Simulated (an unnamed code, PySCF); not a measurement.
Molecule: CH₃N, net charge 0, singlet state. SMILES: C=N
Geometry: optimised at B3LYP-D3(BJ)/def2-TZVP (unnamed code).

Quantity: atomisation energy (electronic, to ground-state atoms), in kcal/mol. Cores are frozen in the correlated levels unless marked. UHF or UKS for open shells. No spin-orbit coupling. No relativistic terms. The coupled-cluster limit lacks core correlation, which all-electron functionals hold. CBS(X,Y): correlation extrapolated as X^-3; Hartree-Fock from the larger set.

```json
[
 {"level": "HF/aug-cc-pVQZ", "program": "unnamed code", "atomisation energy (kcal/mol)": "300.2"},
 {"level": "BP86/def2-TZVPD", "program": "PySCF", "atomisation energy (kcal/mol)": "457.7"}
]
```

Problem. Estimate the value at CCSD(T)/CBS(def2-TZVPPD,def2-QZVPPD) as computed with the unnamed code.

Solution. 437.7 kcal/mol, so BP86/def2-TZVPD differs from it by 20.0 kcal/mol.
